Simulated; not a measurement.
A nudged elastic band was laid between two geometries of C3H6O3 (12 atoms, charge 0, multiplicity 1).

These are results of an electronic-structure code, RKS PBE0-D4/STO-3G, not measurements.

- movable images: 7
- climbing image: yes
- spring: 5.0 eV/Å²
- optimiser: quadratic models (default)
- start path: through a guess of the saddle point
- force threshold: 0.05 eV/Å
- iteration limit: 27
- end points: relaxed

Image 0:

```xyz
12
Properties=species:S:1:pos:R:3
C -0.881 -1.088 -1.234
O -0.375 0.233 -0.881
C 0.469 0.061 0.314
O -0.240 -0.407 1.468
C 0.967 1.513 0.660
O 0.558 1.996 1.739
H -1.542 -0.953 -2.106
H -1.462 -1.546 -0.410
H -0.064 -1.787 -1.510
H 1.325 -0.623 0.077
H -0.298 0.489 1.983
H 1.619 2.057 -0.066
```

Image 8:

```xyz
12
Properties=species:S:1:pos:R:3
C -0.729 -1.088 -1.409
O -0.786 0.308 -0.964
C -0.026 0.470 0.216
O -0.327 -0.306 1.398
C 0.815 1.498 0.485
O 1.306 1.582 1.790
H -1.308 -1.138 -2.346
H -1.190 -1.781 -0.678
H 0.307 -1.424 -1.614
H 0.106 -1.213 1.221
H 0.777 0.765 2.159
H 1.132 2.271 -0.223
```

Q: What changes between the two ends?

A: Bonds broken: C3–H10, O4–H11. Bonds formed: O4–H10, O6–H11.

Q: What energy profile does the band end with?

A: It converged. The highest image is number 5 of 0 to 8, 2.81 eV above the first end and 2.39 eV above the last; the last end lies 0.42 eV above the first. Neighbouring images differ by up to 1.7 eV, so the band resolves the path poorly. A vibrational analysis at the climbing image gives one clearly imaginary mode, 1773i cm⁻¹: a first-order saddle point. The orbitals stay closed-shell, which can raise the energy where a bond breaks towards radicals; this wasn't checked here. Limits of this set-up: minimal basis.

| image | path coordinate (Å) | energy (eV) | C3–H10 (Å) | O4–H11 (Å) | O4–H10 (Å) |
| --- | --- | --- | --- | --- | --- |
| 0 | 0.00 | 0.00 | 1.12 | 1.04 | 2.11 |
| 1 | 0.45 | 0.02 | 1.12 | 1.04 | 2.11 |
| 2 | 0.90 | 0.07 | 1.12 | 1.04 | 2.11 |
| 3 | 1.35 | 0.21 | 1.12 | 1.04 | 2.07 |
| 4 | 1.80 | 1.35 | 1.11 | 1.05 | 1.72 |
| 5 | 2.24 | 2.81 | 1.26 | 1.12 | 1.25 |
| 6 | 2.73 | 1.09 | 1.70 | 1.41 | 1.02 |
| 7 | 3.21 | 0.44 | 1.95 | 1.67 | 1.02 |
| 8 | 3.70 | 0.42 | 1.96 | 1.72 | 1.02 |

Q: What is the geometry of the highest image?

A: 
```xyz
12
Properties=species:S:1:pos:R:3:forces:R:3
C -0.809 -1.119 -1.406 0.00 0.00 0.00
O -0.682 0.241 -0.871 -0.01 -0.01 0.01
C 0.246 0.239 0.198 0.01 0.02 -0.03
O -0.308 -0.228 1.616 -0.03 0.00 0.02
C 0.933 1.481 0.550 0.00 0.00 0.00
O 1.083 1.672 1.822 0.00 0.00 0.00
H -1.502 -1.056 -2.262 0.00 0.00 0.00
H -1.235 -1.816 -0.657 0.00 0.00 0.00
H 0.160 -1.523 -1.755 0.00 0.00 0.00
H 0.598 -0.733 0.925 0.01 -0.01 0.00
H 0.264 0.608 2.090 0.01 0.00 0.01
H 1.329 2.177 -0.215 0.00 0.00 0.00
```

The run took 18 min on 1 CPU thread of a shared host.
